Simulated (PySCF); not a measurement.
# C5H3N (SMILES C=CC#CC#N) at B3LYP/def2-SVP (density fitting)

What is the vertical ionisation energy of C5H3N at B3LYP/def2-SVP (density fitting)? 

Program for the calculation: PySCF 2.14.0.

2 further runs of the same task are left out: 2 set aside as unsound or not needed.

**1. Starting point**

C5H3N: 9 atoms, total charge 0, spin state singlet. SMILES: `C=CC#CC#N`. Geometry: relaxed at GFN2-xTB.

Bond lengths: C1–C2 1.331 Å, C2–C3 1.402 Å, C3–C4 1.213 Å, C4–C5 1.359 Å, C5–N6 1.150 Å, C1–H7 1.076 Å, C1–H8 1.077 Å, C2–H9 1.083 Å. Angles: C1–C2–C3 123.3°, C2–C3–C4 179.1°, C3–C4–C5 179.6°, C4–C5–N6 179.8°, C1–C2–H9 121.6°, C3–C2–H9 115.2°, C2–C1–H7 121.3°, C2–C1–H8 121.6°, H7–C1–H8 117.1°.

**2. The energy at B3LYP/def2-SVP (density fitting)**

input.py reads:

```python
from pyscf import gto, dft
from pyscf import df

molecule = gto.M(
    atom='''
C        0.641650      -1.782830       0.554200
C        0.500000      -0.506840       0.903690
C       -0.075480       0.460320       0.067850
C       -0.574560       1.308430      -0.641240
C       -1.127640       2.255030      -1.443600
N       -1.597830       3.053350      -2.125370
H        1.088510      -2.498990       1.221430
H        0.318180      -2.144550      -0.407620
H        0.827170      -0.143920       1.870660
''',
    verbose=3,
    charge=0,
    max_memory=1860,
    spin=0,
    basis='def2-svp',
)

mf = dft.RKS(molecule, xc='b3lyp')
mf = mf.density_fit(auxbasis=df.aug_etb(molecule, beta=2.0))
mf.grids.level = 4
mf.conv_tol = 1e-10
mf.kernel()
if not mf.converged:
    mf = mf.newton().run(mf.mo_coeff, mf.mo_occ)

etot = mf.e_tot
print(f'total energy: {etot:.8f} hartree')
```

On the command line:

```bash
OMP_NUM_THREADS=1 python input.py
```

Standard output:

```text
converged SCF energy = -246.800610030653
total energy: -246.80061003 hartree
```

Wall time 20 s (1 thread of Intel Xeon Platinum 8259CL at 2.50GHz (Skylake/Cascade Lake), shared host); peak memory 0.44 GiB.

**3. The doublet cation at the same level**

input.py reads:

```python
from pyscf import gto, dft
from pyscf import df

mol = gto.Mole()
mol.atom = '''
C        0.641650      -1.782830       0.554200
C        0.500000      -0.506840       0.903690
C       -0.075480       0.460320       0.067850
C       -0.574560       1.308430      -0.641240
C       -1.127640       2.255030      -1.443600
N       -1.597830       3.053350      -2.125370
H        1.088510      -2.498990       1.221430
H        0.318180      -2.144550      -0.407620
H        0.827170      -0.143920       1.870660
'''
mol.charge = 1
mol.max_memory = 1860
mol.basis = 'def2-svp'
mol.verbose = 3
mol.spin = 1
mol.build()

myscf = dft.UKS(mol)
myscf.xc = 'b3lyp'
myscf = myscf.density_fit(auxbasis=df.aug_etb(mol, beta=2.0))
myscf.grids.level = 4
myscf.conv_tol = 1e-10
myscf.kernel()
if not myscf.converged:
    myscf = myscf.newton().run(myscf.mo_coeff, myscf.mo_occ)

e_tot = myscf.e_tot
print(f'total energy: {e_tot:.8f} hartree')
```

On the command line:

```bash
OMP_NUM_THREADS=1 python input.py
```

Standard output:

```text
WARN: HOMO -0.297938242332984 >= LUMO -0.297938242332985

converged SCF energy = -246.442628472607  <S^2> = 0.76857432  2S+1 = 2.0184889
total energy: -246.44262847 hartree
```

Wall time 50 s (1 thread of Intel Xeon Platinum 8259CL at 2.50GHz (Skylake/Cascade Lake), shared host); peak memory 0.47 GiB.

**4. What came out**

Level: B3LYP/def2-SVP (density fitting).

```
                                          quantity          value
                       singlet C5H3N: total energy  -246.80061 Eh
                      singlet C5H3N: dipole moment         4.88 D
                        singlet C5H3N: HOMO energy       -7.51 eV
                        singlet C5H3N: LUMO energy       -2.32 eV
                      singlet C5H3N: HOMO–LUMO gap        5.19 eV
                      doublet cation: total energy  -246.44263 Eh
doublet cation: HOMO energy (highest over α and β)      -14.27 eV
 doublet cation: LUMO energy (lowest over α and β)      -11.97 eV
                              doublet cation: ⟨S²⟩          0.769
vertical ionisation energy (to the doublet cation)       9.741 eV
```

What this shows: The vertical ionisation energy comes to 9.74 eV (225 kcal/mol). −ε(HOMO) before ionisation, 7.51 eV, is 2.23 eV below this ionisation energy.
